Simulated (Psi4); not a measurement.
# CH4FSi (SMILES C[SiH]F) at UHSE06/aug-cc-pVDZ, part 2 of 2

Psi4 1.11. Earlier steps stand in the parts before.

## (3) The quartet: a single-point energy at UHSE06/aug-cc-pVDZ

Input file run.py:

```python
import psi4

psi4.set_memory(2200000000)
psi4.set_num_threads(1)
psi4.core.set_output_file('output.dat', False)

m = psi4.geometry("""
0 4
C
Si 1 1.863543
F 2 1.609155 1 108.68326
H 1 1.091379 2 111.46191 3 -63.51859
H 1 1.092938 4 108.40057 2 121.03424
H 1 1.094491 4 108.52153 5 117.63136
H 2 1.494172 3 106.70406 1 120.57271
symmetry c1
""")

psi4.set_options({
    'basis': 'aug-cc-pVDZ',
    'reference': 'uks',
    'puream': True,
    'e_convergence': 1e-09,
    'd_convergence': 1e-08,
    'scf_type': 'pk',
    'dft_radial_points': 99,
    'dft_spherical_points': 590,
    'maxiter': 100,
})

result, w = psi4.energy("hse06", molecule=m, return_wfn=True)
psi4.oeprop(w, "MULLIKEN_CHARGES", "QUADRUPOLE", "MAYER_INDICES")
print(f'hse06 energy: {result:.10f} Eh')
for k, v in sorted(psi4.core.scalar_variables().items()):
    print(f'{k:45s} {v:18.10f}')
```

Launch:

```sh
$ python run.py
```

output.dat:

```text
=> Loading Basis Set <=

    Name: AUG-CC-PVDZ
    Role: ORBITAL
    Keyword: BASIS

         ---------------------------------------------------------
                                   SCF
                              UKS Reference
                        1 Threads,   2098 MiB Core
         ---------------------------------------------------------

  ==> Geometry <==

    Molecular point group: c1
    Full point group: C1

    Geometry (in Angstrom), charge = 0, multiplicity = 4:

       Center              X                  Y                   Z               Mass
    ------------   -----------------  -----------------  -----------------  -----------------
         C            0.020009044747     0.449214613264    -1.565127268304    12.000000000000
         SI           0.020009044747     0.449214613264     0.298415731696    27.976926534650
         F            0.020009044747    -1.075144210370     0.813886381522    18.998403162730
         H            0.929144348715    -0.003695287070    -1.964443863125     1.007825032230
         H           -0.046234224508     1.474992422241    -1.936483145778     1.007825032230
         H           -0.841624080574    -0.111882028564    -1.940186550231     1.007825032230
         H           -1.212163897563     1.089227757984     0.850396691883     1.007825032230

  Running in c1 symmetry.

  Rotational constants: A =      0.75453  B =      0.22857  C =      0.18675 [cm^-1]
  Rotational constants: A =  22620.27252  B =   6852.29635  C =   5598.55642 [MHz]
  Nuclear repulsion =  106.882457199931366

  Charge       = 0
  Multiplicity = 4
  Electrons    = 33
  Nalpha       = 18
  Nbeta        = 15

  ==> Algorithm <==

  SCF Algorithm Type is PK.
  DIIS enabled.
  MOM disabled.
  Fractional occupation disabled.
  Guess Type is SAD.
  Energy threshold   = 1.00e-09
  Density threshold  = 1.00e-08
  Integral threshold = 1.00e-12

  ==> Primary Basis <==

  Basis Set: AUG-CC-PVDZ
    Blend: AUG-CC-PVDZ
    Number of shells: 49
    Number of basis functions: 109
    Number of Cartesian functions: 115
    Spherical Harmonics?: true
    Max angular momentum: 2

  ==> DFT Potential <==

   => LibXC <=

    Version 7.1.2

   => Composite Functional: HSE06 <=

    HSE06 Hyb-GGA Exchange-Correlation Functional

    Deriv               =              1
    GGA                 =           TRUE
    Meta                =          FALSE

    Exchange Hybrid     =           TRUE
    MP2 Hybrid          =          FALSE

   => Exchange Functionals <=

    1.0000   short-range part of the PBE (default w=0 gives PBEh) [omega = 0.1100]
    -0.2500   short-range part of the PBE (default w=0 gives PBEh) [omega = 0.1100]

   => Exact (HF) Exchange <=

    -0.2500            HF,LR [omega = 0.1100]
    0.2500               HF

   => Correlation Functionals <=

    1.0000   Perdew, Burke & Ernzerhof

   => LibXC Density Thresholds  <==

    XC_HYB_GGA_XC_HSE06:  1.00E-15

   => Molecular Quadrature <=

    Radial Scheme          =       TREUTLER
    Pruning Scheme         =           NONE
    Nuclear Scheme         =       TREUTLER

    Blocking Scheme        =         OCTREE
    BS radius alpha        =              1
    Pruning alpha          =              1
    Radial Points          =             99
    Spherical Points       =            590
    Total Points           =         393596
    Total Blocks           =           2844
    Max Points             =            256
    Max Functions          =            109
    Weights Tolerance      =       1.00E-15

  ==> Integral Setup <==

  Using in-core PK algorithm.
   Calculation information:
      Number of atoms:                   7
      Number of AO shells:              49
      Number of primitives:            131
      Number of atomic orbitals:       115
      Number of basis functions:       109

      Integral cutoff                 1.00e-12
      Number of threads:                 1

  Performing in-core PK
  Using 53919030 doubles for integral storage.
  We computed 748735 shell quartets total.
  Whereas there are 750925 unique shell quartets.

  Computing range-separated integrals for PK
  We computed 748735 wK shell quartets total.
  Whereas there are 750925 wK unique shell quartets.

  ==> DiskJK: Disk-Based J/K Matrices <==

    J tasked:                  Yes
    K tasked:                  Yes
    wK tasked:                 Yes
    Omega:               1.100E-01
    Memory [MiB]:             1076
    Schwarz Cutoff:          1E-12

  Cached 33.3% of DFT collocation blocks in 0.376 [GiB].

  Minimum eigenvalue in the overlap matrix is 4.9653617682E-04.
  Reciprocal condition number of the overlap matrix is 5.1245803403E-05.
    Using symmetric orthogonalization.

  ==> Pre-Iterations <==

  SCF Guess: Superposition of Atomic Densities via on-the-fly atomic UHF (no occupation information).

   -------------------------
    Irrep   Nso     Nmo
   -------------------------
     A        109     109
   -------------------------
    Total     109     109
   -------------------------

  ==> Iterations <==

                        Total Energy        Delta E     RMS |[F,P]|

   @UKS iter SAD:  -429.04957374828427   -4.29050e+02   0.00000e+00
   @UKS iter   1:  -429.02676485984642    2.28089e-02   7.12644e-03 ADIIS/DIIS
   @UKS iter   2:  -428.58430982841622    4.42455e-01   9.78992e-03 ADIIS/DIIS
   @UKS iter   3:  -429.34224872922567   -7.57939e-01   9.92744e-04 ADIIS/DIIS
   @UKS iter   4:  -429.34868208929402   -6.43336e-03   8.49761e-04 ADIIS/DIIS
   @UKS iter   5:  -429.35611016649972   -7.42808e-03   2.13774e-04 ADIIS/DIIS
   @UKS iter   6:  -429.35641215575129   -3.01989e-04   1.45901e-04 ADIIS/DIIS
   @UKS iter   7:  -429.35655041782650   -1.38262e-04   5.42096e-05 DIIS
   @UKS iter   8:  -429.35659265385857   -4.22360e-05   1.85835e-05 DIIS
   @UKS iter   9:  -429.35660254143806   -9.88758e-06   1.04378e-05 DIIS
   @UKS iter  10:  -429.35660622519759   -3.68376e-06   4.39913e-06 DIIS
   @UKS iter  11:  -429.35660732241496   -1.09722e-06   1.21345e-06 DIIS
   @UKS iter  12:  -429.35660749624702   -1.73832e-07   6.00546e-07 DIIS
   @UKS iter  13:  -429.35660752839937   -3.21523e-08   2.66406e-07 DIIS
   @UKS iter  14:  -429.35660753445188   -6.05252e-09   1.02038e-07 DIIS
   @UKS iter  15:  -429.35660753866597   -4.21409e-09   3.29189e-08 DIIS
   @UKS iter  16:  -429.35660753823078    4.35193e-10   1.59928e-08 DIIS
   @UKS iter  17:  -429.35660753823441   -3.63798e-12   7.58984e-09 DIIS
  Energy and wave function converged.

  ==> Post-Iterations <==

   Electrons on quadrature grid:
      Nalpha   =   18.0000061440 ; deviation = 6.144e-06
      Nbeta    =   14.9999994998 ; deviation = -5.002e-07
      Ntotal   =   33.0000056438 ; deviation = 5.644e-06

   @Spin Contamination Metric:   5.351472088E-03
   @S^2 Expected:                3.750000000E+00
   @S^2 Observed:                3.755351472E+00
   @S   Expected:                1.500000000E+00
   @S   Observed:                1.500000000E+00

    Orbital Energies [Eh]
    ---------------------

    Alpha Occupied:

       1A    -66.342472     2A    -24.796883     3A    -10.299909
       4A     -5.397032     5A     -3.733128     6A     -3.732085
       7A     -3.729497     8A     -1.232494     9A     -0.792812
      10A     -0.592599    11A     -0.506019    12A     -0.483252
      13A     -0.479902    14A     -0.465226    15A     -0.452226
      16A     -0.414237    17A     -0.236964    18A     -0.068736

    Alpha Virtual:

      19A     -0.036915    20A     -0.012555    21A      0.001392
      22A      0.009480    23A      0.013039    24A      0.031195
      25A      0.035372    26A      0.047730    27A      0.052585
      28A      0.062171    29A      0.074132    30A      0.086323
      31A      0.093123    32A      0.105040    33A      0.108198
      34A      0.110585    35A      0.151373    36A      0.170560
      37A      0.183819    38A      0.210012    39A      0.224084
      40A      0.237727    41A      0.244714    42A      0.248942
      43A      0.270188    44A      0.286440    45A      0.292886
      46A      0.300683    47A      0.324075    48A      0.343151
[... 16 lines of this table left out ...]
      97A      1.969935    98A      2.084832    99A      2.190824
     100A      2.210438   101A      2.449626   102A      2.544552
     103A      2.552889   104A      2.730161   105A      4.436131
     106A      4.448325   107A      4.535094   108A      4.572451
     109A      4.629882

    Beta Occupied:

       1A    -66.337250     2A    -24.787634     3A    -10.291994
       4A     -5.389739     5A     -3.725091     6A     -3.722224
       7A     -3.720374     8A     -1.210244     9A     -0.761404
      10A     -0.548399    11A     -0.472893    12A     -0.465437
      13A     -0.443642    14A     -0.434964    15A     -0.419338

    Beta Virtual:

      16A     -0.301261    17A     -0.097166    18A     -0.020214
      19A      0.003997    20A      0.013820    21A      0.021343
      22A      0.030863    23A      0.045228    24A      0.061371
      25A      0.074045    26A      0.076107    27A      0.080728
      28A      0.086590    29A      0.098698    30A      0.107178
      31A      0.119742    32A      0.124171    33A      0.130744
      34A      0.137319    35A      0.179335    36A      0.201164
      37A      0.213263    38A      0.236981    39A      0.248117
      40A      0.266209    41A      0.267878    42A      0.282616
      43A      0.300211    44A      0.309661    45A      0.312357
[... 17 lines of this table left out ...]
      97A      2.018698    98A      2.100216    99A      2.202553
     100A      2.223208   101A      2.459637   102A      2.555083
     103A      2.564495   104A      2.751905   105A      4.454175
     106A      4.467118   107A      4.547348   108A      4.589237
     109A      4.643842

    Final Occupation by Irrep:
              A
    DOCC [    15 ]
    SOCC [     3 ]
    NA   [    18 ]
    NB   [    15 ]

  @UKS Final Energy:  -429.35660753823441

   => Energetics <=

    Nuclear Repulsion Energy =            106.8824571999313662
    One-Electron Energy =                -805.0365142980867859
    Two-Electron Energy =                 298.0431807225622833
    DFT Exchange-Correlation Energy =     -29.2457311626413166
    Empirical Dispersion Energy =           0.0000000000000000
    VV10 Nonlocal Energy =                  0.0000000000000000
    Total Energy =                       -429.3566075382344138

  UHF NO Occupations:
  HONO-2 :   16  A 1.0000000
  HONO-1 :   17  A 1.0000000
  HONO-0 :   18  A 1.0000000
  LUNO+0 :   19  A 0.0018593
  LUNO+1 :   20  A 0.0002683
  LUNO+2 :   21  A 0.0001710
  LUNO+3 :   22  A 0.0001631

Computation Completed

Properties will be evaluated at   0.000000,   0.000000,   0.000000 [a0]

Properties computed using the SCF density matrix

 Multipole Moments:

 ------------------------------------------------------------------------------------
     Multipole            Electronic (a.u.)      Nuclear  (a.u.)        Total (a.u.)
 ------------------------------------------------------------------------------------

 L = 1.  Multiply by 2.5417464519 to convert [e a0] to [Debye]
 Dipole X            :          0.8109630           -1.1161016           -0.3051387
 Dipole Y            :         -3.1256054            3.3195633            0.1939579
 Dipole Z            :          4.0061639           -5.4399221           -1.4337582
 Magnitude           :                                                    1.4786453

 ------------------------------------------------------------------------------------

	total time  =         78 seconds =       1.30 minutes

Properties will be evaluated at   0.000000,   0.000000,   0.000000 [a0]
OEProp: No title given, name of density matrix used for the following properties is 'SCF alpha density'

 Multipole Moments:

 ------------------------------------------------------------------------------------
     Multipole            Electronic (a.u.)      Nuclear  (a.u.)        Total (a.u.)
 ------------------------------------------------------------------------------------

 L = 1.  Multiply by 2.5417464519 to convert [e a0] to [Debye]
 Dipole X            :          0.8109630           -1.1161016           -0.3051387
 Dipole Y            :         -3.1256054            3.3195633            0.1939579
 Dipole Z            :          4.0061639           -5.4399221           -1.4337582
 Magnitude           :                                                    1.4786453

 L = 2.  Multiply by 1.3450342976 to convert [e a0^2] to [Debye ang]
 Quadrupole XX       :        -31.1963009           10.9086379          -20.2876630
 Quadrupole XY       :          3.8957026           -4.6839333           -0.7882307
 Quadrupole XZ       :          2.9210481           -3.8973630           -0.9763149
 Quadrupole YY       :        -89.5602264           63.6143848          -25.9458416
 Quadrupole YZ       :         43.9719316          -42.5771936            1.3947380
 Quadrupole ZZ       :       -140.2873493          121.4257457          -18.8616036
 Traceless XX        :         55.8183246          -54.4076182            1.4107064
 Traceless YY        :         -2.5456008           -1.7018714           -4.2474722
 Traceless ZZ        :        -53.2727238           56.1094896            2.8367658

 ------------------------------------------------------------------------------------
  Mulliken Charges: (a.u.)
   Center  Symbol    Alpha    Beta     Spin     Total
       1     C     2.94814  2.56088  0.38726  0.49097
       2    SI     8.02913  5.92691  2.10223  0.04396
       3     F     4.72564  4.69567  0.02997 -0.42130
       4     H     0.57359  0.54831  0.02528 -0.12191
       5     H     0.57245  0.58567 -0.01322 -0.15813
       6     H     0.57572  0.56413  0.01159 -0.13984
       7     H     0.57532  0.11843  0.45689  0.30625

   Total alpha = 18.00000, Total beta = 15.00000, Total charge =  0.00000

  Mayer Bond Indices:

  Total Bond Index:
  Irrep: 1 Size: 7 x 7

                 1                   2                   3                   4                   5

    1     0.00000000000000     0.65676069217232     0.04621003872902     0.94976100038468     1.00778745523868
    2     0.65676069217232     0.00000000000000     0.53845409136944    -0.04084659386429    -0.06936617324450
    3     0.04621003872902     0.53845409136944     0.00000000000000     0.01216727208416     0.00775616636622
    4     0.94976100038468    -0.04084659386429     0.01216727208416     0.00000000000000    -0.06265110950009
    5     1.00778745523868    -0.06936617324450     0.00775616636622    -0.06265110950009     0.00000000000000
    6     0.96374986369048    -0.01196536823768     0.01590168962111    -0.03133681942886    -0.05864441686202
    7     0.03883014303494     0.72228596245433     0.03168038920103     0.00631535644795     0.00193205921375

                 6                   7

    1     0.96374986369048     0.03883014303494
    2    -0.01196536823768     0.72228596245433
    3     0.01590168962111     0.03168038920103
    4    -0.03133681942886     0.00631535644795
    5    -0.05864441686202     0.00193205921375
    6     0.00000000000000     0.00114385665203
    7     0.00114385665203     0.00000000000000

  Alpha Contribution:
  Irrep: 1 Size: 7 x 7

                 1                   2                   3                   4                   5

    1     0.00000000000000     0.39790082066171    -0.00290361059659     0.47172337561167     0.51486594608053
    2     0.39790082066171     0.00000000000000     0.07540687238793    -0.02807567210116    -0.04593299962364
    3    -0.00290361059659     0.07540687238793     0.00000000000000     0.00312715569096     0.00591863783911
    4     0.47172337561167    -0.02807567210116     0.00312715569096     0.00000000000000    -0.03555944200440
    5     0.51486594608053    -0.04593299962364     0.00591863783911    -0.03555944200440     0.00000000000000
    6     0.48196387598153    -0.01247978798006     0.00688724326832    -0.01229937586730    -0.03115605421657
    7     0.01311558509929     0.56332813506363     0.00038769055703     0.00029280362045     0.00288877103344

                 6                   7

    1     0.48196387598153     0.01311558509929
    2    -0.01247978798006     0.56332813506363
    3     0.00688724326832     0.00038769055703
    4    -0.01229937586730     0.00029280362045
    5    -0.03115605421657     0.00288877103344
    6     0.00000000000000     0.00275747342015
    7     0.00275747342015     0.00000000000000

  Beta Contribution:
  Irrep: 1 Size: 7 x 7

                 1                   2                   3                   4                   5

    1     0.00000000000000     0.25885987151061     0.04911364932561     0.47803762477301     0.49292150915815
    2     0.25885987151061     0.00000000000000     0.46304721898151    -0.01277092176313    -0.02343317362085
    3     0.04911364932561     0.46304721898151     0.00000000000000     0.00904011639320     0.00183752852711
    4     0.47803762477301    -0.01277092176313     0.00904011639320     0.00000000000000    -0.02709166749569
    5     0.49292150915815    -0.02343317362085     0.00183752852711    -0.02709166749569     0.00000000000000
    6     0.48178598770895     0.00051441974238     0.00901444635278    -0.01903744356156    -0.02748836264545
    7     0.02571455793565     0.15895782739070     0.03129269864400     0.00602255282751    -0.00095671181970

                 6                   7

    1     0.48178598770895     0.02571455793565
    2     0.00051441974238     0.15895782739070
    3     0.00901444635278     0.03129269864400
    4    -0.01903744356156     0.00602255282751
    5    -0.02748836264545    -0.00095671181970
    6     0.00000000000000    -0.00161361676812
    7    -0.00161361676812     0.00000000000000

  Atomic Valences:

 #  #
 Irrep: 1
      1:    3.663099193250124
      2:    1.795322610649625
      3:    0.652169647370975
      4:    0.833409106123553
      5:    0.826813981212039
      6:    0.878848805435051
      7:    0.802187767004029
```

The script printed:

```text
hse06 energy: -429.3566075382 Eh
CURRENT ENERGY                                   -429.3566075382
CURRENT REFERENCE ENERGY                         -429.3566075382
DD SOLVATION ENERGY                                 0.0000000000
DFT FUNCTIONAL TOTAL ENERGY                      -429.3566075382
DFT TOTAL ENERGY                                 -429.3566075382
DFT VV10 ENERGY                                     0.0000000000
DFT XC ENERGY                                     -29.2457311626
GRID ELECTRONS ALPHA                               18.0000061440
GRID ELECTRONS BETA                                14.9999994998
GRID ELECTRONS TOTAL                               33.0000056438
NUCLEAR REPULSION ENERGY                          106.8824571999
ONE-ELECTRON ENERGY                              -805.0365142981
PCM POLARIZATION ENERGY                             0.0000000000
PE ENERGY                                           0.0000000000
SCF ITERATION ENERGY                             -429.3566075382
SCF ITERATIONS                                     17.0000000000
SCF TOTAL ENERGY                                 -429.3566075382
TWO-ELECTRON ENERGY                               298.0431807226
XC GRID RADIAL POINTS                              99.0000000000
XC GRID SPHERICAL POINTS                          590.0000000000
XC GRID TOTAL POINTS                           393596.0000000000
```

Run time: 80 s. Hardware: 1 thread of Intel Xeon Platinum 8488C (Sapphire Rapids), shared host; peak memory 1.1 GiB.

## (4) What came out

The summary covers parts 1 to 2.

At UHSE06/aug-cc-pVDZ:

| quantity | value |
| --- | --- |
| doublet: total energy | -429.63083 Eh |
| doublet: dipole moment | 1.81 D |
| doublet: HOMO energy (highest over α and β) | -5.73 eV |
| doublet: LUMO energy (lowest over α and β) | -2.61 eV |
| doublet: ⟨S²⟩ | 0.752 |
| doublet: largest force on an atom | 1.577 eV/Å |
| quartet: total energy | -429.35661 Eh |
| quartet: dipole moment | 3.76 D |
| quartet: HOMO energy (highest over α and β) | -1.87 eV |
| quartet: ⟨S²⟩ | 3.755 |
| vertical energy of the quartet above the doublet | 7.462 eV |

What this shows: At this shape the quartet lies 7.46 eV (720 kJ/mol) above the doublet. The largest force (doublet) is 1.58 eV/Å: the shape isn't a stationary point for this species at this level. With no_com the log's rotational constants are taken about the origin, not the centre of mass, so they aren't the molecule's. Mulliken charges (quartet) run from -0.42 on F3 to +0.49 on C1; in a basis this large or diffuse they mean little.
